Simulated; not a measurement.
Reactions of `N=C(F)CO`.

Program: an electronic-structure code. Geometries: PBE0-D4/def2-TZVP. ΔE: electronic, gas phase. CBS: MP2 limit from def2 TZ/QZ plus the TZ coupled-cluster correction, frozen cores. This one scheme is used for every species, atoms too. Double bonds are as drawn, so ΔE can hold a change between cis and trans. Functionals use def2-TZVPP. No spin–orbit coupling; open shells (•) take unrestricted orbitals. Spin–orbit coupling would lower the free atoms: a little for C, F, O. One conformer a species, not always the lowest.

| reaction | CCSD/CBS(def2) (kcal/mol) | PBE0-D4 (kcal/mol) | MP2/CBS(def2) (kcal/mol) |
| --- | --- | --- | --- |
| `N=C(F)CO` + H₂ → `CC(=N)F` + H₂O | -28.0 | -25.9 | -28.0 |
| `N=C(F)CO` → 2 C• + F• + 4 H• + N• + O• | 837.6 | 861.1 | 879.1 |
| `N=C(F)CO` → `N=COCF` | 8.7 | 8.5 | 9.0 |
| `N=C(F)CO` → `N/C(F)=C\O` | 7.5 | 5.7 | 7.2 |
| `N=C(F)CO` → `NC1(F)CO1` | 14.5 | 11.5 | 13.2 |
| `N=C(F)CO` → `[CH2]` (triplet) + `N=C(O)F` | 90.1 | 90.1 | 94.5 |
| `N=C(F)CO` → `O=CNCF` | -12.2 | -14.1 | -13.4 |
| `N=C(F)CO` + HCl → `N=C(F)CCl` + H₂O | -4.4 | -3.7 | -6.7 |
| `N=C(F)CO` → `FC1NCO1` | 16.1 | 13.9 | 16.5 |
| `N=C(F)CO` → `C/N=C(/O)F` | -4.2 | -6.6 | -5.2 |

(1) Give the CCSD(T)/CBS values in the same order. (Best estimate.)

Largest T1 diagnostic: 0.014, for `O=CNCF`.

## Answers

(1) The calculation gave: -27.2, 855.0, 8.5, 7.2, 14.5, 92.7, -12.1, -4.9, 16.5, -4.3 kcal/mol.

Wall times of runs on species here (2 to 9 atoms): PBE0-D4/def2-TZVPP single point (14 runs), 0.05 to 3.9 s each; PBE0-D4/def2-TZVP vibrational analysis (13 runs), 0.15 s to 2.6 min each. They ran on 2 to 4 threads of various AMD EPYC and Arm Neoverse processors (where recorded). Some hosts were shared, and the program was a development build.
